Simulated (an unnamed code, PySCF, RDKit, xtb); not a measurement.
# Which structure has the formula HNSOF+?, part 2 of 2

Task: start from the formula HNSOF+ (charge +1), draw up candidate structures, narrow them down in stages, and characterise the one that lies lowest at 298.15 K.

xtb, the unnamed code and PySCF; isolated molecules. The steps go on from the part before.

## 12. Density, orbitals and dipole (PBE0/def2-TZVPD)

input.yaml

```yaml
crystal:
  periodic: [false, false, false]
  atoms:
    - symbol: F
      position_ang: [-0.785357, -1.697853, -2.073812]
    - symbol: "N"
      position_ang: [-0.473618, -0.218401, -0.014422]
    - symbol: O
      position_ang: [-1.311289, 0.626493, -0.451170]
    - symbol: S
      position_ang: [-0.037450, -1.521096, -0.700504]
    - symbol: H
      position_ang: [-1.378260, 1.352998, 0.210104]
basis:
  gaussian:
    orbitals: def2-TZVPD
total_charge: 1
hamiltonian:
  xc: {name: PBE0}
output: {forces: true, orbitals: {seedname: orbitals}}
```

Command:

```console
$ dft run input.yaml --threads 1 --pin off --max-ram 2610MiB --events-out events.jsonl --progress --plain --runs-dir runs
```

The program printed, shortened:

```text
Warning: RAYON_NUM_THREADS=1 ignored (pool sized by the plan → 1); use --threads N
Functional definition: PBE0
  name "PBE0"
[...]
926 factors; their error is unknown
[...]
mean field -17087.12141702 eV, -627.9401300087 hartree, gradient 1.5e-5 eV, S^2 0.000000; 0 other end points of the search recorded, 0 dependent functions left out
[...]
reference -17087.12144811 eV, -627.9401311510 hartree; 20, 20 occupied and 152, 152 virtual orbitals, 926 factors
Total energy: -17087.12144811 eV, -627.9401311510 hartree
Atom 0 at    -0.785357    -1.697853    -2.073812 Å, force     0.468807     0.053352     0.797856 eV/Å
Atom 1 at    -0.473618    -0.218401    -0.014422 Å, force     0.551227    -0.926809    -0.112791 eV/Å
Atom 2 at    -1.311289     0.626493    -0.451170 Å, force    -0.301474     0.355559    -0.100786 eV/Å
Atom 3 at    -0.037450    -1.521096    -0.700504 Å, force    -0.750502     0.643316    -0.504155 eV/Å
Atom 4 at    -1.378260     1.352998     0.210104 Å, force     0.031943    -0.125418    -0.080124 eV/Å
Dipole moment:     0.055123     0.352093     0.459238 e Å
```

Run time: 6 s. Hardware: 1 thread of Arm Neoverse V1, shared host.

## 13. Frequencies after a tight-binding relaxation (GFN2-xTB)

start.xyz

```xyz
5
c913a
F     -0.785357    -1.697853    -2.073812
N     -0.473618    -0.218401    -0.014422
O     -1.311289     0.626493    -0.451170
S     -0.037450    -1.521096    -0.700504
H     -1.378260     1.352998     0.210104
```

Command:

```console
$ xtb start.xyz --gfn 2 --ohess tight --chrg 1
```

The program printed, shortened:

```text
* xtb version 6.7.1
[...]
          :  # basis functions                  23          :
[...]
          :  # electrons                        24          :
[...]
          :  Hamiltonian                  GFN2-xTB          :
[...]
          :  net charge                          1          :
          :  unpaired electrons                  0          :
[...]
   *** convergence criteria satisfied after 11 iterations ***
[...]
   *** GEOMETRY OPTIMIZATION CONVERGED AFTER 12 ITERATIONS ***
[...]
   *** convergence criteria satisfied after 3 iterations ***
[...]
         ::                     SUMMARY                     ::
         :::::::::::::::::::::::::::::::::::::::::::::::::::::
         :: total energy             -14.924868746203 Eh    ::
         :: gradient norm              0.000305122344 Eh/a0 ::
         :: HOMO-LUMO gap              3.215884637847 eV    ::
         ::.................................................::
         :: SCC energy               -14.984696749909 Eh    ::
         :: -> isotropic ES            0.134411130911 Eh    ::
         :: -> anisotropic ES          0.003320740815 Eh    ::
         :: -> anisotropic XC          0.000152539581 Eh    ::
         :: -> dispersion             -0.001915856069 Eh    ::
         :: repulsion energy           0.059828003706 Eh    ::
         :: add. restraining           0.000000000000 Eh    ::
         :: total charge               1.000000000000 e     ::
         :::::::::::::::::::::::::::::::::::::::::::::::::::::
[...]
        12        2.0000           -0.6758945             -18.3920 (HOMO)
        13                         -0.5577129             -15.1761 (LUMO)
[...]
     #   Z          covCN         q      C6AA      α(0)
     1   9          0.788    -0.212    11.360     3.981
     2   7          1.836    -0.063    23.196     7.137
     3   8          1.743    -0.160    16.706     5.519
     4  16          1.722     1.039   105.494    17.289
     5   1          0.802     0.396     0.493     1.103
[...]
          | TOTAL ENERGY              -14.924868746203 Eh   |
          | TOTAL ENTHALPY            -14.898869392152 Eh   |
          | TOTAL FREE ENERGY         -14.931813946015 Eh   |
          | GRADIENT NORM               0.000305061646 Eh/α |
[...]
```

## 14. Electronic excitations (TD-CAM-B3LYP/def2-SVPD)

An in-house driver calls PySCF's response routines at TD-CAM-B3LYP/def2-SVPD; it has no typed input.

The program printed:

```text
coarse grid: 5480 points
cycle   1  E = -627.6390392667  dE =  1.225e+00  |g| = 7.421e-01  |ddm| = 2.661e+00
cycle   2  E = -627.5286215096  dE =  1.104e-01  |g| = 1.141e+00  |ddm| = 1.304e+00
cycle   3  E = -627.7580478258  dE = -2.294e-01  |g| = 1.615e-01  |ddm| = 7.634e-01
cycle   4  E = -627.7623316053  dE = -4.284e-03  |g| = 4.347e-02  |ddm| = 1.706e-01
cycle   5  E = -627.7625455396  dE = -2.139e-04  |g| = 3.405e-02  |ddm| = 6.557e-02
cycle   6  E = -627.7627922149  dE = -2.467e-04  |g| = 3.027e-03  |ddm| = 2.826e-02
cycle   7  E = -627.7627962769  dE = -4.062e-06  |g| = 2.003e-03  |ddm| = 6.094e-03
final grid: 50928 points
cycle   8  E = -627.8322183190  dE = -8.829e-06  |g| = 3.670e-03  |ddm| = 1.386e-02
cycle   9  E = -627.8322159758  dE =  2.343e-06  |g| = 5.320e-03  |ddm| = 5.496e-03
cycle  10  E = -627.8322207212  dE = -4.745e-06  |g| = 2.243e-04  |ddm| = 3.263e-03
cycle  11  E = -627.8322207279  dE = -6.665e-09  |g| = 2.221e-04  |ddm| = 3.534e-04
cycle  12  E = -627.8322207382  dE = -1.028e-08  |g| = 2.709e-05  |ddm| = 1.773e-04
cycle  13  E = -627.8322207386  dE = -4.204e-10  |g| = 1.989e-05  |ddm| = 7.271e-05
converged SCF energy = -627.8322207386

Static polarisability (au): isotropic 31.314, principal 20.079 26.566 47.296

Singlet excitations
state   eV       nm        f      main configurations
  1   4.1520    298.6   0.00045   H-1->L 0.99
  2   5.5129    224.9   0.12765   H->L 0.82, H-1->L+1 0.14
  3   6.1103    202.9   0.00071   H->L+1 0.98
  4   7.2031    172.1   0.00988   H-2->L 0.97
  5   7.5639    163.9   0.14796   H-1->L+1 0.80, H->L 0.11
  6   8.9970    137.8   0.00016   H-4->L 0.54, H->L+2 0.42
  7   9.0436    137.1   0.03845   H-2->L+1 0.68, H-3->L 0.16
  8   9.1659    135.3   0.02473   H->L+2 0.48, H-4->L 0.44

Triplet excitations (Tamm-Dancoff, eV): 2.8900 3.2980 5.4791
```

The roots found:

```
excited state  energy (eV)  strength
            1        4.152    0.0004
            2        5.513    0.1277
            3        6.110    0.0007
            4        7.203    0.0099
            5        7.564    0.1480
            6        8.997    0.0002
            7        9.044    0.0384
            8        9.166    0.0247
```

## 15. NMR shieldings (GIAO PBE0/pcSseg-1)

An in-house driver calls PySCF's response routines at GIAO PBE0/pcSseg-1; it has no typed input.

The program printed:

```text
coarse grid: 5480 points
cycle   1  E = -627.6202503048  dE =  1.237e+00  |g| = 7.227e-01  |ddm| = 2.382e+00
cycle   2  E = -627.3400552689  dE =  2.802e-01  |g| = 1.472e+00  |ddm| = 1.289e+00
cycle   3  E = -627.7206445200  dE = -3.806e-01  |g| = 1.523e-01  |ddm| = 8.173e-01
cycle   4  E = -627.7239299460  dE = -3.285e-03  |g| = 5.358e-02  |ddm| = 1.413e-01
cycle   5  E = -627.7239381670  dE = -8.221e-06  |g| = 5.371e-02  |ddm| = 8.543e-02
cycle   6  E = -627.7246278626  dE = -6.897e-04  |g| = 3.318e-03  |ddm| = 4.058e-02
cycle   7  E = -627.7246295759  dE = -1.713e-06  |g| = 1.762e-03  |ddm| = 3.235e-03
final grid: 50928 points
cycle   8  E = -627.7644048943  dE =  3.069e-07  |g| = 1.178e-02  |ddm| = 1.503e-02
cycle   9  E = -627.7643318724  dE =  7.302e-05  |g| = 2.260e-02  |ddm| = 1.752e-02
cycle  10  E = -627.7644283756  dE = -9.650e-05  |g| = 2.944e-03  |ddm| = 1.291e-02
cycle  11  E = -627.7644301051  dE = -1.730e-06  |g| = 4.302e-04  |ddm| = 2.206e-03
cycle  12  E = -627.7644301374  dE = -3.224e-08  |g| = 2.076e-04  |ddm| = 4.857e-04
cycle  13  E = -627.7644301455  dE = -8.101e-09  |g| = 4.644e-05  |ddm| = 1.540e-04
cycle  14  E = -627.7644301459  dE = -4.235e-10  |g| = 5.325e-06  |ddm| = 2.860e-05
converged SCF energy = -627.7644301459

GIAO shielding tensors (ppm)
atom      isotropic    diamagn.    paramagn.     s11        s22        s33       span
  0 F      103.840     469.328    -365.488   -145.914    212.644    244.791    390.705
  1 N     -291.707     320.926    -612.634   -669.867   -292.188     86.933    756.800
  2 O      -68.672     383.105    -451.776   -286.584   -145.448    226.017    512.601
  3 S       -6.045    1049.138   -1055.183   -308.256     31.481    258.639    566.895
  4 H       19.103      26.754      -7.652     16.518     19.103     21.687      5.169
```

Isotropic shieldings, averaged over atoms that the bond graph makes equivalent (absolute, not shifts):

```
atoms  shielding (ppm)
   F1            103.8
   N2           -291.7
   O3            -68.7
   S4             -6.0
   H5            19.10
```

## 16. One electron fewer at the same geometry (PBE0/def2-TZVPD)

input.yaml

```yaml
basis:
  gaussian: {orbitals: def2-TZVPD}
crystal:
  periodic: [false, false, false]
  atoms:
    - {symbol: F, position_ang: [-0.785357, -1.697853, -2.073812]}
    - {symbol: N, position_ang: [-0.473618, -0.218401, -0.014422]}
    - {symbol: O, position_ang: [-1.311289, 0.626493, -0.451170]}
    - {symbol: S, position_ang: [-0.037450, -1.521096, -0.700504]}
    - {symbol: H, position_ang: [-1.378260, 1.352998, 0.210104]}
total_charge: 2
magnetization: {spin_polarized: true, initial_magnetization: 1}
hamiltonian: {xc: pbe0}
```

Command:

```console
$ dft run input.yaml --threads 1 --pin off --max-ram 2610MiB --events-out events.jsonl --progress --plain --runs-dir runs
```

The program printed:

```text
Warning: RAYON_NUM_THREADS=1 ignored (pool sized by the plan → 1); use --threads N
[... 2 set-up lines as earlier in the session ...]
  parameter a = 0.25
  parameter kappa = 0.804
  parameter beta = 0.06672455060314922
  exchange = (1 - a)*pbe_x(kappa = kappa, mu = beta*pi^2/3) + a*exact_x
  correlation = pbe_c(beta = beta)
926 factors; their error is unknown
mean field evaluation 1: about -17047.3324 eV, gradient 8.0e1 eV
mean field evaluation 2: about -16935.5075 eV, gradient 1.9e2 eV
mean field evaluation 4: about -17065.5643 eV, gradient 2.9e1 eV
mean field evaluation 8: about -17068.3851 eV, gradient 7.0e-1 eV
mean field evaluation 16: about -17068.4347 eV, gradient 1.3e-3 eV
mean field evaluation 32: about -17068.4347 eV, gradient 7.7e-5 eV
mean field -17068.43471815 eV, -627.2534064914 hartree, gradient 1.4e-5 eV, S^2 0.775006; 2 other end points of the search recorded, 0 dependent functions left out
reference -17068.43474089 eV, -627.2534073273 hartree; 20, 19 occupied and 152, 153 virtual orbitals, 926 factors
Total energy: -17068.43474089 eV, -627.2534073273 hartree
```

Run time: 24 s. Hardware: 1 thread of Arm Neoverse V1, shared host; peak memory 0.54 GiB.

Difference from the parent: 18.69 eV.

## 17. One electron more at the same geometry (PBE0/def2-TZVPD)

input.yaml: that of step 16 with these lines changed.

```diff
@@ -1,3 +1 @@
-basis:
-  gaussian: {orbitals: def2-TZVPD}
 crystal:
@@ -10,4 +8,6 @@
     - {symbol: H, position_ang: [-1.378260, 1.352998, 0.210104]}
-total_charge: 2
+basis:
+  gaussian: {orbitals: def2-TZVPD}
 magnetization: {spin_polarized: true, initial_magnetization: 1}
 hamiltonian: {xc: pbe0}
+scf: {lower_state_search: off}
```

Command:

```console
$ dft run input.yaml --threads 1 --pin off --max-ram 2610MiB --events-out events.jsonl --progress --plain --runs-dir runs
```

The program printed, shortened:

```text
Warning: RAYON_NUM_THREADS=1 ignored (pool sized by the plan → 1); use --threads N
[... 2 set-up lines as earlier in the session ...]
[...]
926 factors; their error is unknown
[...]
mean field -17094.71368619 eV, -628.2191407544 hartree, gradient 8.8e-6 eV, S^2 0.757703; 0 other end points of the search recorded, 0 dependent functions left out
reference -17094.71373113 eV, -628.2191424058 hartree; 21, 20 occupied and 151, 152 virtual orbitals, 926 factors
Total energy: -17094.71373113 eV, -628.2191424058 hartree
Checks for a lower state left out: stability, starts, cluster_reference, orbital_swaps, neighbouring_geometries, increment
```

Wall time 6 s (1 thread of Arm Neoverse V1, shared host).

Parent less the species with the added electron: 7.59 eV.

## 18. The triplet at the same geometry (PBE0/def2-TZVPD)

input.yaml

```yaml
crystal:
  periodic: [false, false, false]
  atoms:
    - {symbol: F, position_ang: [-0.785357, -1.697853, -2.073812]}
    - {symbol: "N", position_ang: [-0.473618, -0.218401, -0.014422]}
    - {symbol: O, position_ang: [-1.311289, 0.626493, -0.451170]}
    - {symbol: S, position_ang: [-0.037450, -1.521096, -0.700504]}
    - {symbol: H, position_ang: [-1.378260, 1.352998, 0.210104]}
basis:
  gaussian:
    orbitals: def2-TZVPD
total_charge: 1
magnetization:
  spin_polarized: true
  initial_magnetization: 2
hamiltonian:
  xc: pbe0
```

Command:

```console
$ dft run input.yaml --threads 1 --pin off --max-ram 2610MiB --events-out events.jsonl --progress --plain --runs-dir runs
```

The program printed, shortened:

```text
Warning: RAYON_NUM_THREADS=1 ignored (pool sized by the plan → 1); use --threads N
[... 7 set-up lines as earlier in the session ...]
926 factors; their error is unknown
mean field evaluation 1: about -17075.2827 eV, gradient 5.3e1 eV
mean field evaluation 2: about -17055.1821 eV, gradient 9.3e1 eV
mean field evaluation 4: about -17083.9942 eV, gradient 7.6e0 eV
mean field evaluation 8: about -17084.1998 eV, gradient 1.2e-1 eV
mean field evaluation 16: about -17084.2473 eV, gradient 2.5e-4 eV
mean field evaluation 32: about -17084.2172 eV, gradient 2.3e0 eV
mean field -17084.24728898 eV, -627.8345077512 hartree, gradient 2.5e-5 eV, S^2 2.011537; 2 other end points of the search recorded, 0 dependent functions left out
reference -17084.24732009 eV, -627.8345088945 hartree; 21, 19 occupied and 151, 153 virtual orbitals, 926 factors
Total energy: -17084.24732009 eV, -627.8345088945 hartree
```

Wall time 15 s (1 thread of Arm Neoverse V1, shared host).

It lies 2.87 eV above the singlet.

## 19. Stability of the closed-shell solution (PBE0/def2-SVP)

mol.xyz

```xyz
5
FHNOS
F     -0.785357    -1.697853    -2.073812
N     -0.473618    -0.218401    -0.014422
O     -1.311289     0.626493    -0.451170
S     -0.037450    -1.521096    -0.700504
H     -1.378260     1.352998     0.210104
```

input.py

```python
from pyscf import gto, dft

system = gto.M(
    atom='mol.xyz',
    basis='def2-svp',
    verbose=3,
    max_memory=1860,
    charge=1,
    spin=0,
)

mf = dft.RKS(system, xc='pbe0')
mf = mf.density_fit(auxbasis='def2-universal-jkfit')
mf.grids.level = 3
mf.max_cycle = 100
mf.kernel()
if not mf.converged:
    mf = mf.newton().run(mf.mo_coeff, mf.mo_occ)

e_tot = mf.e_tot
print('E(%s) = %.9f' % ('PBE0', e_tot))
mo_i, mo_e, stable_i, stable_e = mf.stability(internal=True, external=True, return_status=True)
print('stable: internal', stable_i, 'external', stable_e)
```

Command:

```console
$ OMP_NUM_THREADS=1 python input.py
```

The program printed:

```text
converged SCF energy = -627.499735926077
E(PBE0) = -627.499735926
<class 'pyscf.df.df_jk.DFRKS'> wavefunction is stable in the internal stability analysis
<class 'pyscf.df.df_jk.DFRKS'> wavefunction is stable in the real -> complex stability analysis
<class 'pyscf.df.df_jk.DFRKS'> wavefunction is stable in the RHF/RKS -> UHF/UKS stability analysis
stable: internal True external True
```

## 20. Outcome

What follows sums up all 2 parts.

```
                                                       quantity                                                                    value
                                         lowest structure found                                                  O/N=[S+]\F, singlet, Cs
                                                  next finalist                           O/N=[S+]/F, singlet, 15.1 kcal/mol higher in G
                      share at equilibrium, among the finalists                                                                  100.0 %
                                                         funnel  24 starts, 21 minima at GFN2-xTB, 7 screening runs, 3 relaxed, 3 ranked
harmonic wavenumbers, lowest and highest (PBE0-D3(BJ)/def2-SVP)                                                        160 and 3617 cm⁻¹
                            rotational constants, same geometry                                              0.5045, 0.1651, 0.1244 cm⁻¹
                                  HOMO energy (PBE0/def2-TZVPD)                                                                -16.08 eV
                                  LUMO energy (PBE0/def2-TZVPD)                                                                -10.07 eV
                                HOMO–LUMO gap (PBE0/def2-TZVPD)                                                                  6.01 eV
                     lowest excitation (TD-CAM-B3LYP/def2-SVPD)                                                      4.15 eV (f = 0.000)
                   strongest of the states computed, same level                                                      7.56 eV (f = 0.148)
            lowest triplet excitation, same level, Tamm-Dancoff                                                                  2.89 eV
                                     vertical ionisation energy                                                                 18.69 eV
                 vertical recombination energy (electron added)                                                                  7.59 eV
                                  vertical triplet less singlet                                                                 +2.87 eV
```

**Reading.** The next finalist is drawn with the same bonds. GFN2-xTB, HF/STO-3G, r2SCAN-D4/def2-SVP, PBE0-D3(BJ)/def2-SVP, HF/def2-TZVPP and MP2/def2-TZVPP already put its bonding pattern lowest among the structures in one piece. A large T1 diagnostic among the finalists warns that one reference determinant may not suffice. It concerns: the winner; the finalist O/N=[S+]/F (singlet); the finalist [F][S]1[NH][O]1 ‡ (singlet). A loose complex, F.O=[N+]=S, lay -26.8 kcal/mol from the best structure in one piece at the screening level; it was neither relaxed nor ranked, and may be the true minimum. The search is not exhaustive (a finite list of starts, one conformer a finalist), so a lower isomer can't be ruled out.

‡ marks the bonded skeleton alone, with all bonds drawn single: no Lewis structure was assigned that passes a check against the bond lengths.
